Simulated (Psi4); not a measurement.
# One shape, several levels: CCl2F (dichlorofluoromethyl radical)

Aim: a comparison of 5 runs (UB97-2/6-31G, UB3LYP/6-31G*, UB86bPBE/6-311+G*, UCCSD(T)/pcseg-1) of CCl2F (dichlorofluoromethyl radical). 

The calculation is run with Psi4 1.11.

1 further run of the same task is left out (it didn't finish).

### Step 1. The system as given

The species is CCl2F (4 atoms), meant as a doublet with charge 0. As SMILES, `F[C](Cl)Cl`. Geometry: relaxed at PBE0-D4/def2-TZVP.

Bond lengths: F1–C2 1.320 Å, C2–Cl3 1.708 Å, C2–Cl4 1.708 Å. Angles: F1–C2–Cl3 113.5°, F1–C2–Cl4 113.5°, Cl3–C2–Cl4 117.7°.

### Step 2. The charge distribution at UB97-2/6-31G (ZORA, density fitting) (run 1)

File input.in:

```
memory 1.6 GB

molecule molecule1 {
  0 2
  F
  C 1 r2
  Cl 2 r3 1 a3
  Cl 2 r4 1 a4 3 d4

  r2 = 1.320436
  r3 = 1.708024
  a3 = 113.51212
  r4 = 1.70809
  a4 = 113.50972
  d4 = -137.92711
  units angstrom
}

set globals {
  reference    uks
  relativistic zora
}

result, w = energy("b97-2/6-31G", return_wfn=True)
oeprop(w, "LOWDIN_CHARGES", "NO_OCCUPATIONS", title="B97-2")
```

Launch:

```console
$ psi4 -n 1 input.in input.out
```

input.out:

```text
[...]
  Running in c1 symmetry.
[...]
  Nuclear repulsion =  200.857209988769284
[...]
  Multiplicity = 2
[...]
  Nalpha       = 25
  Nbeta        = 24
[...]
    Number of basis functions: 44
[...]
   @DF-UKS iter   1: -1062.53458015067008    1.01379e-01   6.05787e-03 ADIIS/DIIS
[...]
   @DF-UKS iter   8: -1062.56818512754444   -1.12604e-07   9.65370e-07 DIIS
[...]
   @S^2 Observed:                7.528514178E-01
[...]
    Orbital Energies [Eh]
    ---------------------
    Alpha Occupied:
       1A   -102.406135     2A   -102.406124     3A    -24.824393
       4A    -10.414332     5A     -9.630777     6A     -9.630755
       7A     -7.326192     8A     -7.326179     9A     -7.314743
      10A     -7.314731    11A     -7.313398    12A     -7.313386
      13A     -1.321342    14A     -0.971976    15A     -0.902378
      16A     -0.675860    17A     -0.561511    18A     -0.552593
      19A     -0.541507    20A     -0.433003    21A     -0.412910
      22A     -0.383244    23A     -0.364941    24A     -0.348467
      25A     -0.244131
    Alpha Virtual:
[...]
  @DF-UKS Final Energy: -1062.56818512754444
   => Energetics <=
    Nuclear Repulsion Energy =            200.8572099887692843
    One-Electron Energy =               -1864.9006989986889948
    Two-Electron Energy =                 659.2015289038600940
    DFT Exchange-Correlation Energy =     -57.7262250214848791
    Empirical Dispersion Energy =           0.0000000000000000
    VV10 Nonlocal Energy =                  0.0000000000000000
    Total Energy =                      -1062.5681851275444387
[...]
 Multipole Moments:
 ------------------------------------------------------------------------------------
     Multipole            Electronic (a.u.)      Nuclear  (a.u.)        Total (a.u.)
 ------------------------------------------------------------------------------------
 L = 1.  Multiply by 2.5417464519 to convert [e a0] to [Debye]
 Dipole X            :         -0.0358259           -0.0479461           -0.0837720
 Dipole Y            :         -0.0139117           -0.0184357           -0.0323474
 Dipole Z            :         -0.4643043            0.6184027            0.1540984
 Magnitude           :                                                    0.1783548
[...]
```

Wall time 4.5 s (1 thread of Intel Xeon 6975P-C (Granite Rapids), shared host); peak memory 0.41 GiB.

Atomic charges (e):

```
atom  Löwdin
  F1  -0.120
  C2  -0.101
 Cl3  +0.110
 Cl4  +0.110
```

### Step 3. The charge distribution at UB97-2/6-31G (density fitting) (run 2)

File ccl2f.xyz:

```xyz
4
CCl2F
F      1.205900    -0.078500     0.647400
C     -0.037200     0.107600     0.242900
Cl    -0.933800    -1.339900     0.108000
Cl    -0.179400     1.250500    -1.018500
```

File run.py:

```python
import psi4

psi4.set_memory('1600 MB')
psi4.set_num_threads(1)
psi4.set_output_file('ccl2f.out', False)

with open('ccl2f.xyz') as f:
    atoms = ''.join(f.readlines()[2:])
geom = psi4.geometry('0 2\n' + atoms + '')

psi4.set_options({
    'reference': 'uks',
})

E, wfn = psi4.energy("b97-2/6-31G", molecule=geom, return_wfn=True)
psi4.oeprop(wfn, "LOWDIN_CHARGES", "NO_OCCUPATIONS", title="B97-2")
print(f'total energy {E:.8f} hartree = {E * 27.211386:.5f} eV')
for k, v in sorted(psi4.core.scalar_variables().items()):
    print(f'{k:45s} {v:18.10f}')
```

Launch:

```console
$ python run.py
```

ccl2f.out:

```text
[...]
  Running in c1 symmetry.
[...]
  Nuclear repulsion =  200.857217584245518
[...]
  Multiplicity = 2
[...]
  Nalpha       = 25
  Nbeta        = 24
[...]
    Number of basis functions: 44
[...]
   @DF-UKS iter   1: -1058.14146555826733    1.09749e-01   5.85488e-03 DIIS/ADIIS
[...]
   @DF-UKS iter   8: -1058.17271692506574   -1.10248e-07   9.50096e-07 DIIS
[...]
   @S^2 Observed:                7.528540871E-01
[...]
    Orbital Energies [Eh]
    ---------------------
    Alpha Occupied:
       1A   -101.582550     2A   -101.582529     3A    -24.770051
       4A    -10.405055     5A     -9.549611     6A     -9.549567
       7A     -7.303931     8A     -7.303918     9A     -7.292508
      10A     -7.292495    11A     -7.291159    12A     -7.291145
      13A     -1.319242    14A     -0.969285    15A     -0.898213
      16A     -0.674533    17A     -0.561532    18A     -0.552767
      19A     -0.542279    20A     -0.433630    21A     -0.413744
      22A     -0.384061    23A     -0.365712    24A     -0.349201
      25A     -0.244731
    Alpha Virtual:
[...]
  @DF-UKS Final Energy: -1058.17271692506574
   => Energetics <=
    Nuclear Repulsion Energy =            200.8572175842455181
    One-Electron Energy =               -1860.1531421801646502
    Two-Electron Energy =                 658.8209970535272078
    DFT Exchange-Correlation Energy =     -57.6977893826739177
    Empirical Dispersion Energy =           0.0000000000000000
    VV10 Nonlocal Energy =                  0.0000000000000000
    Total Energy =                      -1058.1727169250657425
[...]
 Multipole Moments:
 ------------------------------------------------------------------------------------
     Multipole            Electronic (a.u.)      Nuclear  (a.u.)        Total (a.u.)
 ------------------------------------------------------------------------------------
 L = 1.  Multiply by 2.5417464519 to convert [e a0] to [Debye]
 Dipole X            :          0.4454672           -0.5710301           -0.1255630
 Dipole Y            :         -0.0816996            0.0644675           -0.0172321
 Dipole Z            :          0.1107591           -0.2341562           -0.1233971
 Magnitude           :                                                    0.1768894
[...]
```

The script printed:

```text
total energy -1058.17271693 hartree = -28794.34625 eV
CURRENT ENERGY                                  -1058.1727169251
CURRENT REFERENCE ENERGY                        -1058.1727169251
DD SOLVATION ENERGY                                 0.0000000000
DFT FUNCTIONAL TOTAL ENERGY                     -1058.1727169251
DFT TOTAL ENERGY                                -1058.1727169251
DFT VV10 ENERGY                                     0.0000000000
DFT XC ENERGY                                     -57.6977893827
GRID ELECTRONS ALPHA                               24.9999909584
GRID ELECTRONS BETA                                23.9999921570
GRID ELECTRONS TOTAL                               48.9999831153
NUCLEAR REPULSION ENERGY                          200.8572175842
ONE-ELECTRON ENERGY                             -1860.1531421802
PCM POLARIZATION ENERGY                             0.0000000000
PE ENERGY                                           0.0000000000
SCF ITERATION ENERGY                            -1058.1727169251
SCF ITERATIONS                                      8.0000000000
SCF TOTAL ENERGY                                -1058.1727169251
TWO-ELECTRON ENERGY                               658.8209970535
XC GRID RADIAL POINTS                              75.0000000000
XC GRID SPHERICAL POINTS                          302.0000000000
XC GRID TOTAL POINTS                            83493.0000000000
```

Wall time 2.3 s (1 thread of Intel Xeon 6975P-C (Granite Rapids), shared host); peak memory 0.29 GiB.

Atomic charges (e):

```csv
atom,Löwdin
F1,-0.119
C2,-0.106
Cl3,+0.113
Cl4,+0.113
```

Runs 3 to 4 aren't shown in full; the table further down has their settings and results.

### Step 4. A single-point energy at UCCSD(T)/pcseg-1 (run 5)

File run_ase.py:

```python
import numpy as np
from ase.calculators.psi4 import Psi4
from ase import Atoms

a = Atoms(['F', 'C', 'Cl', 'Cl'], positions=[
    [1.205900, -0.078500, 0.647400],
    [-0.037200, 0.107600, 0.242900],
    [-0.933800, -1.339900, 0.108000],
    [-0.179400, 1.250500, -1.018500],
])
calc = Psi4(atoms=a, method='ccsd(t)', basis='pcseg-1', memory='1600MB', num_threads=1, charge=0, multiplicity=2, label='ccl2f', reference='uhf')
calc.psi4.set_options({'puream': True, 'e_convergence': 1e-09, 'd_convergence': 1e-08, 'scf_type': 'pk', 'num_frozen_docc': 12, 'maxiter': 200})
a.calc = calc

print(f'energy: {a.get_potential_energy():.6f} eV')
```

Launch:

```console
$ python run_ase.py
```

ccl2f.dat:

```text
[...]
  Running in c1 symmetry.
[...]
  Nuclear repulsion =  200.857217584245518
[...]
  Multiplicity = 2
[...]
  Nalpha       = 25
  Nbeta        = 24
[...]
    Number of basis functions: 64
[...]
   @UHF iter   1: -1056.05159648934682   -6.71511e-02   5.60402e-03 ADIIS/DIIS
[...]
   @UHF iter  15: -1056.12556657055802   -2.04636e-12   6.09230e-09 DIIS
[...]
   @S^2 Observed:                7.607549897E-01
[...]
    Orbital Energies [Eh]
    ---------------------
    Alpha Occupied:
       1A   -104.843827     2A   -104.843817     3A    -26.341742
       4A    -11.452487     5A    -10.588369     6A    -10.588347
       7A     -8.068537     8A     -8.068527     9A     -8.064897
      10A     -8.064887    11A     -8.064131    12A     -8.064122
      13A     -1.707173    14A     -1.236262    15A     -1.146921
      16A     -0.916638    17A     -0.786112    18A     -0.767828
      19A     -0.746384    20A     -0.603245    21A     -0.593985
      22A     -0.525395    23A     -0.507225    24A     -0.483214
      25A     -0.404279
    Alpha Virtual:
[...]
  @UHF Final Energy: -1056.12556657055802
   => Energetics <=
    Nuclear Repulsion Energy =            200.8572175842455181
    One-Electron Energy =               -1859.7357909914130687
    Two-Electron Energy =                 602.7530068366096430
    Total Energy =                      -1056.1255665705580213
  UHF NO Occupations:
  HONO-2 :   23  A 1.9985125
  HONO-1 :   24  A 1.9979300
[...]
 Multipole Moments:
 ------------------------------------------------------------------------------------
     Multipole            Electronic (a.u.)      Nuclear  (a.u.)        Total (a.u.)
 ------------------------------------------------------------------------------------
 L = 1.  Multiply by 2.5417464519 to convert [e a0] to [Debye]
 Dipole X            :          0.3405255           -0.5710301           -0.2305046
 Dipole Y            :         -0.0272983            0.0644675            0.0371691
 Dipole Z            :          0.1655629           -0.2341562           -0.0685934
 Magnitude           :                                                    0.2433495
[...]
      * MP2 total energy                      = -1056.681857746264996
[...]
      * CCSD total energy                     = -1056.709446298109015
[...]
      * CCSD(T) total energy                     = -1056.724585179199266
```

The script printed:

```text
energy: -28754.940609 eV
```

Wall time 16 s (1 thread of Intel Xeon 6975P-C (Granite Rapids), shared host); peak memory 0.31 GiB.

### Step 5. The series

```csv
run,level,task,integrals,energy (Eh),dipole moment (D),HOMO energy (eV),LUMO energy (eV),wall time
1,"UB97-2/6-31G (ZORA, density fitting)",properties,df,-1062.568185,0.45,-6.64,-2.64,4.5 s
2,UB97-2/6-31G (density fitting),properties,df,-1058.172717,0.45,-6.66,-2.66,2.3 s
3,UB3LYP/6-31G* (Cartesian functions),gradient,pk,-1058.260249,0.23,-6.35,-2.44,9 s
4,UB86bPBE/6-311+G* (Cholesky decomposition),properties,cd,-1058.275517,0.47,-5.45,-3.61,4.8 s
5,UCCSD(T)/pcseg-1,energy,pk,-1056.724585,–,-11.00,2.24,16 s
```

### Step 6. Summary of results

| quantity | value |
| --- | --- |
| run 5: total energy | -1056.72459 Eh |
| run 5: HOMO energy (Hartree–Fock orbitals) (highest over α and β) | -11.00 eV |
| run 5: LUMO energy (Hartree–Fock orbitals) (lowest over α and β) | 2.24 eV |
| run 5: correlation energy (12 core orbitals frozen) | -599.0 mEh |
| run 5: (T) correction | -15.14 mEh |
| run 5: ⟨S²⟩ of the reference determinant | 0.761 |
| run 5: T1 diagnostic | 0.021 |

Over runs 1, 2, 3, 4 the dipole moment (its size) runs from 0.23 D (UB3LYP/6-31G*) to 0.47 D (UB86bPBE/6-311+G*). The two ends differ in method and basis. Totals of different functionals can't be ranked against each other. Some runs of one species differ in core potentials or relativity; totals across that change don't compare. All runs together took 37 s, the longest 16 s.
